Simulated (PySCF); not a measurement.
Pair of molecules: H2O (SMILES O) (first 3 atoms) with CH4O (SMILES CO); geometry from B3LYP-D3(BJ)/def2-TZVP.
(charge 0, multiplicity 1):
```csv
atom,x (Å),y (Å),z (Å)
O,-0.1137,0.0485,-0.3098
H,0.6602,-0.1621,-0.8404
H,0.0978,-0.2565,0.5888
C,0.2217,0.7587,3.0488
O,0.3546,-0.5306,2.4459
H,-0.7659,1.1899,2.8655
H,0.9703,1.3973,2.5849
H,0.4095,0.7150,4.1250
H,-0.3114,-1.1200,2.8145
```

Monomers are frozen at their geometry in the pair; levels with a basis set take the counterpoise correction. Rows marked so take none.

Rows in 6-31G* carry no dispersion term and start afresh at each structure (6-31G* with six Cartesian d functions).

Codes used: PySCF for 6-31G* rows. Each number belongs to the level named beside it.

Problem. One of these levels gives -233.5 meV for the interaction energy. Which?
A. B3LYP/6-31G*
B. HF/6-31G*
C. B3LYP/6-31G* (no counterpoise)

Solution. A, B3LYP/6-31G*. The others give -193.0 (HF/6-31G*), -319.6 (B3LYP/6-31G* (no counterpoise))
